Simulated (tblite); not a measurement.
**C2H2F2O (SMILES FC1OC1F) at GFN2-xTB**

What is the energy difference between two shapes of C2H2F2O at GFN2-xTB? Input form: a Python script.

Program for the calculation: tblite 0.8.0.

22 further runs of the same task are left out: 22 set aside as unsound or not needed.

### 1 The system as given

C2H2F2O has 7 atoms, charge 0, and is taken as a singlet. SMILES: `FC1OC1F`. Geometry: optimised at GFN2-xTB.

Bond lengths: F1–C2 1.344 Å, C2–O3 1.379 Å, C2–C4 1.465 Å, O3–C4 1.379 Å, C4–F5 1.344 Å, C2–H6 1.086 Å, C4–H7 1.086 Å. Some angles: F1–C2–O3 116.6°, F1–C2–C4 119.0°, O3–C2–C4 57.9°, C2–O3–C4 64.1°, C2–C4–O3 57.9°, C2–C4–F5 119.0°, O3–C4–F5 116.6°, F1–C2–H6 111.3°, O3–C2–H6 118.5°, C4–C2–H6 123.6°.

### 2 The harmonic vibrations at GFN2-xTB

input.xyz reads:

```xyz
7

F     -1.674229     0.233803     0.578014
C     -0.431805    -0.277444     0.544271
O     -0.083662    -0.981511    -0.589689
C      0.525867     0.245936    -0.432752
F      0.136143     1.223196    -1.268938
H     -0.145176    -0.679128     1.511333
H      1.598562     0.273848    -0.267639
```

script.py reads:

```python
import json
import numpy as np
from tblite.interface import Calculator
from tblite.interface import symbols_to_numbers
from ase.data import atomic_masses

symbols = list(map(str, np.loadtxt("input.xyz", skiprows=2, usecols=0, dtype=str, ndmin=1)))
numbers = np.array(symbols_to_numbers(symbols))
positions = np.loadtxt("input.xyz", skiprows=2, usecols=(1, 2, 3), ndmin=2) / 0.52917721

calc = Calculator("GFN2-xTB", numbers, positions, charge=0, uhf=0)
calc.set("verbosity", 0)
calc.set("accuracy", 0.01)
res = calc.singlepoint()
h = 0.005  # bohr
n = positions.size
H, D = np.zeros((n, n)), np.zeros((n, 3))
for a in range(n):
    g, d = [], []
    for sign in (1, -1):
        x = positions.ravel().copy()
        x[a] += sign * h
        calc.update(x.reshape(-1, 3))
        y = calc.singlepoint()
        g.append(y.get('gradient').ravel())
        d.append(y.get('dipole'))
    H[a], D[a] = (g[0] - g[1]) / (2 * h), (d[0] - d[1]) / (2 * h)
mass = np.repeat(atomic_masses[numbers], 3)
H = (H + H.T) / 2 / np.sqrt(np.outer(mass, mass))
# project out translations and rotations
com = positions - atomic_masses[numbers] @ positions / atomic_masses[numbers].sum()
T = [np.tile(v, len(numbers)) for v in np.eye(3)] + [np.cross(com, v).ravel() for v in np.eye(3)]
U, sv, _ = np.linalg.svd((np.array(T) * np.sqrt(mass)).T)
Q = U[:, (sv > 1e-3 * sv.max()).sum():]
w, V = np.linalg.eigh(Q.T @ H @ Q)
freq = np.sign(w) * np.sqrt(np.abs(w)) * 5140.487
inten = (((Q @ V).T / np.sqrt(mass)) @ D) ** 2
inten = inten.sum(axis=1) * 974.88
print(f"E = {res.get('energy'):.8f} Eh, max gradient {np.abs(res.get('gradient')).max():.2e} Eh/bohr")
print("mode   frequency/cm^-1   IR/(km/mol)")
for i, (v, s) in enumerate(zip(freq, inten), 1):
    print(f"{i:4d} {v:14.2f} {s:14.3f}")
zpe = freq[freq > 0].sum() / 2 / 219474.63
print(f"imaginary modes: {(freq < -10).sum()}, zero-point energy {zpe:.6f} Eh = {zpe * 27.211386:.4f} eV")
out = {k: np.asarray(res.get(k)).tolist() for k in ("energy", "gradient", "charges", "dipole", "orbital-energies", "orbital-occupations")}
out.update(symbols=symbols, positions=(positions * 0.529177210903).tolist(), frequencies=freq.tolist(), intensities=inten.tolist(), zpe=zpe)
json.dump(out, open("results.json", "w"))
```

Run with:

```sh
python script.py
```

The log of the run:

```text
E = -18.79272012 Eh, max gradient 2.52e-05 Eh/bohr
mode   frequency/cm^-1   IR/(km/mol)
   1         211.13          3.769
   2         400.56          4.680
   3         539.50         27.635
   4         593.16         34.459
   5         859.04         69.907
   6         937.59         13.166
   7        1002.32          0.849
   8        1054.71         66.332
   9        1110.32        120.341
  10        1135.45        117.592
  11        1232.68          3.614
  12        1254.46         22.398
  13        1435.82        142.536
  14        3023.60          0.980
  15        3030.20         27.741
imaginary modes: 0, zero-point energy 0.040598 Eh = 1.1047 eV
```

Wall time 0.27 s (1 thread of Intel Xeon at 2.70GHz, shared host).

### 3 The distorted shape: energy and gradient at GFN2-xTB

job.py reads:

```python
import json
import numpy as np
from tblite.interface import Calculator

symbols = ["F", "C", "O", "C", "F", "H", "H"]
numbers = np.array([9, 6, 8, 6, 9, 1, 1])
positions = np.array([  # bohr
    [-3.450321, 0.456142, 1.020677],
    [-1.102714, -0.499303, 1.008772],
    [-0.446223, -1.877481, -1.142115],
    [0.690447, 0.480709, -0.820672],
    [-0.086230, 2.294657, -2.411444],
    [-0.615731, -1.319634, 2.826499],
    [3.035467, 0.512872, -0.551422],
])

xtb = Calculator("GFN2-xTB", numbers, positions, charge=0, uhf=0)
xtb.set("accuracy", 0.1)
xtb.add("spin-polarization", 1.0)
wfn = xtb.singlepoint()

print(f"Total energy: {wfn.get('energy') * 627.5095:.8f} kcal/mol")
eps = np.atleast_2d(wfn.get("orbital-energies")) * 27.211386
occ = np.atleast_2d(wfn.get("orbital-occupations"))
filled = occ.sum(axis=0) if eps.shape[0] == 1 else occ[0]
homo = np.nonzero(filled > 0.5)[0].max()
print(f"HOMO {eps[0, homo]:.4f} eV")
if homo + 1 < eps.shape[1]:
    print(f"LUMO {eps[0, homo + 1]:.4f} eV, gap {eps[0, homo + 1] - eps[0, homo]:.4f} eV")
mu = wfn.get("dipole") * 2.541746
print(f"|mu|: {np.linalg.norm(mu):.4f} D, components " + " ".join(f"{c:.4f}" for c in mu))
q = wfn.get("charges")
g = wfn.get("gradient")
print("atom     charge      dE/dx        dE/dy        dE/dz   (Eh/bohr)")
for i, s in enumerate(symbols):
    print(f"{s:<2}{i + 1:<3} {q[i]:9.4f} {g[i, 0]:12.7f} {g[i, 1]:12.7f} {g[i, 2]:12.7f}")
print(f"gradient norm {np.linalg.norm(g):.6f} Eh/bohr")
out = {k: np.asarray(wfn.get(k)).tolist() for k in ("energy", "gradient", "charges", "dipole", "orbital-energies", "orbital-occupations")}
out.update(symbols=symbols, positions=(positions * 0.529177210903).tolist())
json.dump(out, open("results.json", "w"))
```

Run with:

```sh
python job.py
```

The log of the run:

```text
------------------------------------------------------------
  cycle        total energy    energy error   density error
------------------------------------------------------------
      1     -18.59695034940  -1.8678790E+01   1.7438171E-01
      2     -18.77578980332  -1.7883945E-01   6.5524994E-02
      3     -18.78007885890  -4.2890556E-03   3.2255869E-02
      4     -18.78066257598  -5.8371709E-04   7.8392590E-03
      5     -18.78071240296  -4.9826976E-05   3.0615479E-03
      6     -18.78075952055  -4.7117594E-05   8.7183388E-04
      7     -18.78075905148   4.6907638E-07   4.7099210E-04
      8     -18.78076095170  -1.9002191E-06   1.3059473E-04
      9     -18.78076105942  -1.0771942E-07   1.9838728E-05
     10     -18.78076106076  -1.3468515E-09   6.4897001E-06
     11     -18.78076106106  -3.0100722E-10   2.7842921E-06
     12     -18.78076106113  -6.0861538E-11   2.7286797E-07
------------------------------------------------------------

 total:                                   0.004 sec
Total energy: -11785.10598309 kcal/mol
HOMO -12.9963 eV
LUMO -3.7306 eV, gap 9.2657 eV
|mu|: 3.5111 D, components 2.5925 -0.4091 2.3322
atom     charge      dE/dx        dE/dy        dE/dz   (Eh/bohr)
F 1     -0.1924    0.0014635   -0.0008501   -0.0014869
C 2      0.2648    0.0011228    0.0105825    0.0010559
O 3     -0.2858   -0.0046789   -0.0158314   -0.0074969
C 4      0.2602   -0.0530251    0.0078157    0.0042337
F 5     -0.1848   -0.0053138    0.0008504   -0.0019744
H 6      0.0744   -0.0007907   -0.0021341   -0.0001904
H 7      0.0636    0.0612221   -0.0004329    0.0058589
gradient norm 0.084614 Eh/bohr
```

Wall time 0.16 s (1 thread of Intel Xeon at 2.70GHz, shared host).

### 4 Results

At GFN2-xTB:

| quantity | value |
| --- | --- |
| first shape: total energy | -18.79272 Eh |
| first shape: dipole moment | 3.52 D |
| first shape: HOMO energy | -12.93 eV |
| first shape: LUMO energy | -3.53 eV |
| first shape: HOMO–LUMO gap | 9.40 eV |
| first shape: largest force on an atom | 0.001 eV/Å |
| first shape: lowest harmonic wavenumber | 211 cm⁻¹ |
| first shape: highest harmonic wavenumber | 3030 cm⁻¹ |
| first shape: zero-point energy | 106.6 kJ/mol |
| distorted shape: total energy | -18.78076 Eh |
| distorted shape: dipole moment | 3.51 D |
| distorted shape: HOMO energy | -13.00 eV |
| distorted shape: LUMO energy | -3.73 eV |
| distorted shape: HOMO–LUMO gap | 9.27 eV |
| distorted shape: largest force on an atom | 3.163 eV/Å |
| energy change with the atoms displaced | 0.325 eV |

What this shows: With the atoms displaced the energy rises by 0.33 eV (31.4 kJ/mol). All 15 modes (first shape) are real, so the shape is a minimum at this level. Mulliken charges (distorted shape) run from -0.29 on O3 to +0.26 on C2.
